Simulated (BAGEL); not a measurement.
# BH3O2 (SMILES OBO): RI-MP2/cc-pVTZ (density fitting with cc-pvtz-jkfit, cc-pvtz-ri for correlation)

Aim: the energy difference between two shapes of BH3O2 at RI-MP2/cc-pVTZ (density fitting with cc-pvtz-jkfit, cc-pvtz-ri for correlation), from 2 runs. 

The calculation is run with BAGEL 1.2.2.

11 further runs of the same task are left out: 5 that didn't finish, 6 set aside as unsound or not needed.

**1. The system as given**

BH3O2: 6 atoms, total charge 0, spin state singlet. SMILES: `OBO`. Geometry: relaxed at PBE0-D4/def2-TZVP. This is one conformer, not always the lowest.

Bond lengths: O1–B2 1.356 Å, B2–O3 1.356 Å, O1–H4 0.958 Å, B2–H5 1.204 Å, O3–H6 0.958 Å. Angles: O1–B2–O3 116.8°, O1–B2–H5 121.6°, O3–B2–H5 121.6°, B2–O1–H4 112.7°, B2–O3–H6 112.7°.

**2. The energy at RI-MP2/cc-pVTZ (density fitting with cc-pvtz-jkfit, cc-pvtz-ri for correlation)**

input.json

```json
{ "bagel": [

{
  "title": "molecule",
  "basis": "cc-pvtz.json",
  "df_basis": "cc-pvtz-jkfit",
  "angstrom": false,
  "geometry": [
    { "atom": "O", "xyz": [ -2.22269587, -0.99116135, -0.47583304 ] },
    { "atom": "B", "xyz": [  0.09354144,  0.05310130, -0.13776103 ] },
    { "atom": "O", "xyz": [  1.09717499, -0.10166727,  2.21570388 ] },
    { "atom": "H", "xyz": [ -2.82457364, -0.81919628, -2.17431888 ] },
    { "atom": "H", "xyz": [  1.20526732,  1.06882910, -1.84456167 ] },
    { "atom": "H", "xyz": [  2.73103220,  0.66915202,  2.32965437 ] }
  ]
},
{ "title": "hf" },
{ "title": "mp2", "ncore": 3, "aux_basis": "cc-pvtz-ri" }

]}
```

The basis set cc-pVTZ is read from a file made from the Basis Set Exchange's data (not shown).

Started as:

```
$ BAGEL_NUM_THREADS=1 BAGEL input.json > input.out
```

What it wrote:

```text
* using 1 threads per process

  ===============================================================
  ===============================================================

  *** Geometry ***

  { "atom" : "O", "xyz" : [     -2.222696,     -0.991161,     -0.475833 ] },
  { "atom" : "B", "xyz" : [      0.093541,      0.053101,     -0.137761 ] },
  { "atom" : "O", "xyz" : [      1.097175,     -0.101667,      2.215704 ] },
  { "atom" : "H", "xyz" : [     -2.824574,     -0.819196,     -2.174319 ] },
  { "atom" : "H", "xyz" : [      1.205267,      1.068829,     -1.844562 ] },
  { "atom" : "H", "xyz" : [      2.731032,      0.669152,      2.329654 ] },

  Number of auxiliary basis functions:      327

  Since a DF basis is specified, we compute 2- and 3-index integrals:
    o Being stored without compression. Storage requirement is 0.046 GB

  Number of basis functions:      132
  Number of electrons      :       24

    * METHOD: MOLECULE                             0.15

  *** RHF ***

  === Nuclear Repulsion ===
    66.7052445688

      * DIIS with orbital gradients will be used.

  === RHF iteration (cc-pvtz.json) ===
      0       -176.03202024          0.02285802           0.04
      1       -176.21124398          0.01618909           0.04
      2       -176.33331653          0.00152122           0.04
      3       -176.33479466          0.00022719           0.04
      4       -176.33482843          0.00005235           0.04
      5       -176.33483070          0.00001170           0.04
      6       -176.33483085          0.00000345           0.04
      7       -176.33483087          0.00000085           0.04
      8       -176.33483087          0.00000022           0.04
      9       -176.33483087          0.00000007           0.04
     10       -176.33483087          0.00000003           0.04
     11       -176.33483087          0.00000001           0.04
    * SCF iteration converged.

    * Permanent dipole moment:
           (   -0.484307,    -0.442429,     0.743734) a.u.

    * METHOD: HF                                   0.58

  *** RHF ***

  === Nuclear Repulsion ===
    66.7052445688

      * DIIS with orbital gradients will be used.

  === RHF iteration (cc-pvtz.json) ===
      0       -176.33483087          0.00000000           0.04
    * SCF iteration converged.

    * Permanent dipole moment:
           (   -0.484307,    -0.442429,     0.743734) a.u.

  === DF-MP2 calculation ===

    * freezing 3 orbitals
  Number of auxiliary basis functions:      333

  Since a DF basis is specified, we compute 2- and 3-index integrals:
    o Being stored without compression. Storage requirement is 0.046 GB

  Number of basis functions:      132
  Number of electrons      :       24

    * 3-index integral transformation done
    * assembly done

      MP2 correlation energy:   -0.5861535389      0.20

      MP2 total energy:       -176.9209844052

    * METHOD: MP2                                  0.29

  ===============================================================
```

It took 1.2 s on 1 thread of Arm Neoverse V1, shared host.

**3. The distorted shape**

job.json

```json
{ "bagel": [

{
  "title": "molecule",
  "basis": "cc-pvtz.json",
  "df_basis": "cc-pvtz-jkfit",
  "geometry": [
    { "atom": "O", "xyz": [    -2.17906587,    -0.97051609,    -0.59255386 ] },
    { "atom": "B", "xyz": [     0.07603880,    -0.00796331,    -0.06472690 ] },
    { "atom": "O", "xyz": [     1.03225912,    -0.06535240,     2.16462647 ] },
    { "atom": "H", "xyz": [    -2.79155445,    -0.88412160,    -2.23968829 ] },
    { "atom": "H", "xyz": [     1.24561486,     0.94044677,    -1.72548625 ] },
    { "atom": "H", "xyz": [     2.67703705,     0.61046658,     2.32126965 ] }
  ]
},

{ "title": "hf", "charge": 0 },

{ "title": "mp2", "charge": 0, "ncore": 3, "aux_basis": "cc-pvtz-ri" }

]}
```

The basis set cc-pVTZ is read from a file made from the Basis Set Exchange's data (not shown).

Started as:

```
$ BAGEL_NUM_THREADS=1 BAGEL job.json > job.out
```

What it wrote:

```text
* using 1 threads per process

  ===============================================================
  ===============================================================

  *** Geometry ***

  { "atom" : "O", "xyz" : [     -2.179066,     -0.970516,     -0.592554 ] },
  { "atom" : "B", "xyz" : [      0.076039,     -0.007963,     -0.064727 ] },
  { "atom" : "O", "xyz" : [      1.032259,     -0.065352,      2.164626 ] },
  { "atom" : "H", "xyz" : [     -2.791554,     -0.884122,     -2.239688 ] },
  { "atom" : "H", "xyz" : [      1.245615,      0.940447,     -1.725486 ] },
  { "atom" : "H", "xyz" : [      2.677037,      0.610467,      2.321270 ] },

  Number of auxiliary basis functions:      327

  Since a DF basis is specified, we compute 2- and 3-index integrals:
    o Being stored without compression. Storage requirement is 0.046 GB

  Number of basis functions:      132
  Number of electrons      :       24

    * METHOD: MOLECULE                             0.15

  *** RHF ***

  === Nuclear Repulsion ===
    68.4844961302

      * DIIS with orbital gradients will be used.

  === RHF iteration (cc-pvtz.json) ===
      0       -176.03894256          0.02256733           0.04
      1       -176.22310722          0.01516215           0.04
      2       -176.32854591          0.00149361           0.04
      3       -176.32992387          0.00022319           0.04
      4       -176.32995646          0.00006345           0.04
      5       -176.32995922          0.00002389           0.04
      6       -176.32995960          0.00000797           0.04
      7       -176.32995965          0.00000180           0.04
      8       -176.32995965          0.00000042           0.04
      9       -176.32995965          0.00000020           0.04
     10       -176.32995965          0.00000005           0.04
     11       -176.32995965          0.00000001           0.04
     12       -176.32995965          0.00000000           0.04
    * SCF iteration converged.

    * Permanent dipole moment:
           (   -0.483037,    -0.335317,     0.564227) a.u.

    * METHOD: HF                                   0.61

  *** RHF ***

  === Nuclear Repulsion ===
    68.4844961302

      * DIIS with orbital gradients will be used.

  === RHF iteration (cc-pvtz.json) ===
      0       -176.32995965          0.00000000           0.03
    * SCF iteration converged.

    * Permanent dipole moment:
           (   -0.483037,    -0.335317,     0.564227) a.u.

  === DF-MP2 calculation ===

    * freezing 3 orbitals
  Number of auxiliary basis functions:      333

  Since a DF basis is specified, we compute 2- and 3-index integrals:
    o Being stored without compression. Storage requirement is 0.046 GB

  Number of basis functions:      132
  Number of electrons      :       24

    * 3-index integral transformation done
    * assembly done

      MP2 correlation energy:   -0.5810172395      0.20

      MP2 total energy:       -176.9109768932

    * METHOD: MP2                                  0.29

  ===============================================================
```

It took 1.2 s on 1 thread of Arm Neoverse V1, shared host.

**4. Results**

At RI-MP2/cc-pVTZ (density fitting with cc-pvtz-jkfit, cc-pvtz-ri for correlation), 3 core orbitals frozen:

| quantity | value |
| --- | --- |
| first shape: total energy | -176.92098 Eh |
| first shape: correlation energy (3 core orbitals frozen) | -586.2 mEh |
| distorted shape: total energy | -176.91098 Eh |
| distorted shape: correlation energy (3 core orbitals frozen) | -581.0 mEh |
| energy change with the atoms displaced | 0.272 eV |

**Reading.** With the atoms displaced the energy rises by 0.27 eV (26.3 kJ/mol). The first shape isn't relaxed at this level, so the change isn't measured from a minimum.
